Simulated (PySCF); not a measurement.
Telling isomers of C4H5FO apart by NMR

PySCF 2.14.0 with density-fitted response routines calculation with NMR shieldings at PBE0/pcSseg-1/GIAO, coordinates at the PBE0-D3(BJ)/def2-SVP level and couplings computed with B3LYP/pcJ-1 (spin–dipole term left out of most H,H and C,H couplings); averaged over atoms made equivalent by symmetry, fast rotation or ring inversion, single conformer, no solvent model, no relativistic terms.

Shifts are taken against calculated references (same method and geometry level): 1H and 13C against TMS. Multiplet labels drop J under 1 Hz and among equivalent protons, and merge close values. Unscaled 3J(H,H) run several per cent high. Vicinal couplings that depend on rotamer populations or ring flexing (ring, CH–CH, X–H and H–F types) are those of the one conformer. One-bond C–F couplings are unscaled and too large by tens of Hz. Shifts are as computed. Against solution values, carbons near 30 ppm lie about +2 ppm off and those near 130 ppm about +5 ppm. Of 1211 compounds with measured shifts, 218 miss one by over three times the rms of a fit or turn the order of signals round; such compounds aren't used in these exercises.

(1) Tabulate the signals of `O=C1CC(F)C1`, `F[C@@H]1C=COC1` and their relative energies.

(2) What is the quickest way to tell O=C1CC(F)C1 from F[C@@H]1C=COC1?

## Answers

(1) 
```json
{"SMILES": "O=C1CC(F)C1", "carbon types": "1×C 1×CH 2×CH2", "δC": "201.9, 78.0, 56.3", "δH": "5.01 (m, 1H), 3.33 (m, 2H), 3.09 (m, 2H)", "E rel. (kcal/mol)": "0.0"}
{"SMILES": "F[C@@H]1C=COC1", "carbon types": "3×CH 1×CH2", "δC": "161.8, 103.7, 93.8, 77.9", "δH": "6.65 (ddt, 1H), 5.51 (m, 1H), 5.43 (td, 1H), 4.48 (ddd, 1H), 4.02 (m, 1H)", "E rel. (kcal/mol)": "2.6"}
```

Energies are electronic energies at PBE0/pcSseg-1 on these geometries, without zero-point or thermal terms, each for the one conformer computed, which needn't be the lowest.

(2) Count the carbon signals: 3 against 4. The first has a ketone carbonyl carbon (C) at 201.9 ppm, the second an alkene carbon bearing oxygen (CH) at 161.8 ppm. In the proton spectra the most deshielded non-exchanging signals are 5.01 (m, 1H) and 6.65 (ddt, J = 4.5, 3.3, 1.0 Hz, 1H).

Wall time of the runs with 11 atoms in the input: PBE0/pcSseg-1 NMR shielding (2 runs), 10 to 18 s each; B3LYP/pcJ-1 indirect spin-spin coupling (2 runs), 24 to 36 s each. They ran on one thread of Arm Neoverse V1 (where recorded). Each time covers all that its run computed. Some hosts were shared with other jobs, which can slow a run.
